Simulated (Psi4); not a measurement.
# SiH2SF (SMILES F[SiH]S): levels of theory compared

Aim: a comparison of 4 runs (UB3LYP/6-31G*, UPBE0/def2-SVP, UPBE0-DH/6-311+G**, UMP2/def2-SVP) of SiH2SF. 

The results are computed with Psi4 1.11.

3 further runs of the same task are left out: 1 that didn't finish, 2 set aside as unsound or not needed.

## Step 1: The system as given

The species is SiH2SF (5 atoms), meant as a doublet with charge 0. SMILES: `F[SiH]S`. Geometry: relaxed at PBE0-D4/def2-TZVP. This is one conformer, not always the lowest.

Bond lengths: F1–Si2 1.603 Å, Si2–S3 2.122 Å, Si2–H4 1.489 Å, S3–H5 1.344 Å. Angles: F1–Si2–S3 112.5°, F1–Si2–H4 107.6°, S3–Si2–H4 105.3°, Si2–S3–H5 95.0°.

## Step 2: A single-point energy at UB3LYP/6-31G(d) (spherical functions) (run 1)

calc.in reads:

```
memory 1.6 GB

molecule m {
  0 2
  F     -2.34760676    -0.99626361     2.14332737
  Si    -1.18939362    -0.31747399    -0.57315393
  S      2.64693938     0.82864491    -0.36244947
  H     -1.17503170    -2.67679706    -2.10798949
  H      2.15939004     3.02261694     0.82203086
  units bohr
  symmetry c1
  no_reorient
  no_com
}

set {
  reference            uks
  puream               true
  e_convergence        1e-09
  d_convergence        1e-08
  scf_type             pk
  dft_radial_points    99
  dft_spherical_points 590
  maxiter              200
}

E, wfn = energy("b3lyp/6-31G*", return_wfn=True)
oeprop(wfn, "MAYER_INDICES", "LOWDIN_CHARGES", "MULLIKEN_CHARGES", title="B3LYP")
```

Launch:

```
$ psi4 -i calc.in -o calc.out -n 1
```

calc.out:

```text
[...]
  Running in c1 symmetry.
[...]
  Nuclear repulsion =  142.484404918695844
[...]
  Multiplicity = 2
[...]
  Nalpha       = 21
  Nbeta        = 20
[...]
    Number of basis functions: 54
[...]
   @UKS iter   1:  -788.66978517776272   -2.54859e-01   7.78389e-03 DIIS/ADIIS
[...]
   @UKS iter  12:  -788.74989420949169   -1.36424e-12   6.44525e-09 DIIS
[...]
   @S^2 Observed:                7.515143933E-01
[...]
  @UKS Final Energy:  -788.74989420949169
   => Energetics <=
    Nuclear Repulsion Energy =            142.4844049186958443
    One-Electron Energy =               -1375.5518001668817760
    Two-Electron Energy =                 490.9962505662716694
    DFT Exchange-Correlation Energy =     -46.6787495275774660
    Empirical Dispersion Energy =           0.0000000000000000
    VV10 Nonlocal Energy =                  0.0000000000000000
    Total Energy =                       -788.7498942094916856
[...]
 Multipole Moments:
 ------------------------------------------------------------------------------------
     Multipole            Electronic (a.u.)      Nuclear  (a.u.)        Total (a.u.)
 ------------------------------------------------------------------------------------
 L = 1.  Multiply by 2.5417464519 to convert [e a0] to [Debye]
 Dipole X            :         -5.7015130            5.5554169           -0.1460961
 Dipole Y            :          0.1494471            0.1931301            0.3425771
 Dipole Z            :         -4.3913644            4.1806412           -0.2107233
 Magnitude           :                                                    0.4279106
[...]
```

It took 12 s on 1 thread of AMD EPYC 7B13 (Zen 3), shared host; peak memory 0.6 GiB.

## Step 3: Energy and forces at UPBE0/def2-SVP (run 2)

input.inp reads:

```
memory 1600 MB

molecule {
  0 2
  F     -1.242300    -0.527200     1.134200
  Si    -0.629400    -0.168000    -0.303300
  S      1.400700     0.438500    -0.191800
  H     -0.621800    -1.416500    -1.115500
  H      1.142700     1.599500     0.435000
  symmetry c1
  no_reorient
  no_com
}

set {
  basis                def2-SVP
  reference            uks
  puream               true
  e_convergence        1e-09
  d_convergence        1e-08
  scf_type             pk
  dft_radial_points    99
  dft_spherical_points 590
  maxiter              200
}

result, w = gradient("pbe0", return_wfn=True)
oeprop(w, "LOWDIN_CHARGES", "WIBERG_LOWDIN_INDICES", "MULLIKEN_CHARGES", title="PBE0")
```

Launch:

```
$ psi4 -i input.inp -o input.out -n 1
```

input.out:

```text
[...]
  Running in c1 symmetry.
[...]
  Nuclear repulsion =  142.484404698713689
[...]
  Multiplicity = 2
[...]
  Nalpha       = 21
  Nbeta        = 20
[...]
    Number of basis functions: 60
[...]
   @UKS iter   1:  -788.04599123761932   -2.69994e-01   6.44800e-03 ADIIS/DIIS
[...]
   @UKS iter  12:  -788.10647025629851   -5.11591e-12   7.65501e-09 DIIS
[...]
   @S^2 Observed:                7.518479328E-01
[...]
  @UKS Final Energy:  -788.10647025629851
   => Energetics <=
    Nuclear Repulsion Energy =            142.4844046987136892
    One-Electron Energy =               -1375.0706652942312758
    Two-Electron Energy =                 487.9271860618885057
    DFT Exchange-Correlation Energy =     -43.4473957226693557
    Empirical Dispersion Energy =           0.0000000000000000
    VV10 Nonlocal Energy =                  0.0000000000000000
    Total Energy =                       -788.1064702562985076
[...]
  -Total Gradient:
     Atom            X                  Y                   Z
    ------   -----------------  -----------------  -----------------
       1        0.007122470322     0.003718165952    -0.016849438817
       2       -0.002592570470    -0.004123739148     0.015321909949
       3       -0.004407057697     0.001993431469     0.001608770822
       4       -0.000351597206     0.001909465118     0.001777420888
       5        0.000220811661    -0.003490575311    -0.001901859809
[...]
```

Run time: 14 s. Hardware: 1 thread of AMD EPYC 7B13 (Zen 3), shared host; peak memory 0.62 GiB.

Run 3 isn't shown in full; the table further down has it.

## Step 4: A single-point energy at UMP2/def2-SVP (run 4)

fh2ssi.py reads:

```python
import psi4

psi4.set_memory('1600 MB')
psi4.set_num_threads(1)
psi4.set_output_file('run.log', False)

m = psi4.geometry("""
0 2
F     -1.242300    -0.527200     1.134200
Si    -0.629400    -0.168000    -0.303300
S      1.400700     0.438500    -0.191800
H     -0.621800    -1.416500    -1.115500
H      1.142700     1.599500     0.435000
symmetry c1
no_reorient
no_com
""")

options = {'reference': 'uhf', 'puream': True, 'e_convergence': 1e-09, 'd_convergence': 1e-08, 'scf_type': 'pk', 'num_frozen_docc': 11, 'mp2_type': 'conv', 'maxiter': 200}
psi4.set_options(options)

result, w = psi4.energy("mp2/def2-SVP", return_wfn=True)
print(f'mp2/def2-SVP energy: {result:.10f} Eh')
```

Launch:

```
$ python fh2ssi.py
```

run.log:

```text
[...]
  Running in c1 symmetry.
[...]
  Nuclear repulsion =  142.484404698713689
[...]
  Multiplicity = 2
[...]
  Nalpha       = 21
  Nbeta        = 20
[...]
    Number of basis functions: 60
[...]
   @UHF iter   1:  -786.74948850957128   -5.67572e-01   5.44155e-03 ADIIS/DIIS
[...]
   @UHF iter  14:  -786.81048543555971   -9.09495e-13   6.92171e-09 DIIS
[...]
   @S^2 Observed:                7.542162223E-01
[...]
  @UHF Final Energy:  -786.81048543555971
   => Energetics <=
    Nuclear Repulsion Energy =            142.4844046987136892
    One-Electron Energy =               -1374.7139573608469618
    Two-Electron Energy =                 445.4190672265735884
    Total Energy =                       -786.8104854355597126
  UHF NO Occupations:
  HONO-2 :   19  A 1.9997156
  HONO-1 :   20  A 1.9984376
[...]
 Multipole Moments:
 ------------------------------------------------------------------------------------
     Multipole            Electronic (a.u.)      Nuclear  (a.u.)        Total (a.u.)
 ------------------------------------------------------------------------------------
 L = 1.  Multiply by 2.5417464519 to convert [e a0] to [Debye]
 Dipole X            :         -5.6966527            5.5554169           -0.1412358
 Dipole Y            :          0.2653092            0.1931300            0.4584392
 Dipole Z            :         -4.5578941            4.1806411           -0.3772530
 Magnitude           :                                                    0.6102736
[...]
	SCS-MP2 Total Energy (a.u.)        :  -787.19761248013663
	SOS-MP2 Total Energy (a.u.)        :  -787.16432245554086
	SCSN-MP2 Total Energy (a.u.)       :  -786.98625676542520
[...]
	SOS-PI-MP2 Total Energy (a.u.)     :  -787.22329529220440
[...]
	MP2 Total Energy (a.u.)            :  -787.20521969266451
[...]
```

Standard output:

```text
mp2/def2-SVP energy: -787.2052196927 Eh
```

Wall time 2.9 s (1 thread of AMD EPYC 7B13 (Zen 3), shared host); peak memory 0.24 GiB.

## Step 5: The series

```csv
run,level,task,integrals,energy (Eh),HOMO energy (eV),LUMO energy (eV),⟨S²⟩,wall time
1,UB3LYP/6-31G* (spherical functions),energy,pk,-788.749894,-6.11,-3.13,0.752,12 s
2,UPBE0/def2-SVP,gradient,pk,-788.106470,-6.39,-2.71,0.752,14 s
3,"UPBE0-DH/6-311+G** (Cholesky decomposition, density fitting for correlation)",energy,cd,-788.391219,-7.75,-1.97,0.753,7.5 s
4,UMP2/def2-SVP,energy,pk,-787.205220,-9.45,1.04,0.754,2.9 s
```

## Step 6: Outcome

| quantity | value |
| --- | --- |
| run 4: total energy | -787.20522 Eh |
| run 4: HOMO energy (Hartree–Fock orbitals) (highest over α and β) | -9.45 eV |
| run 4: LUMO energy (Hartree–Fock orbitals) (lowest over α and β) | 1.04 eV |
| run 4: correlation energy (11 core orbitals frozen) | -394.7 mEh |
| run 4: ⟨S²⟩ of the reference determinant | 0.754 |

What this shows: Totals of different functionals can't be ranked against each other. All runs together took 36 s, the longest 14 s.
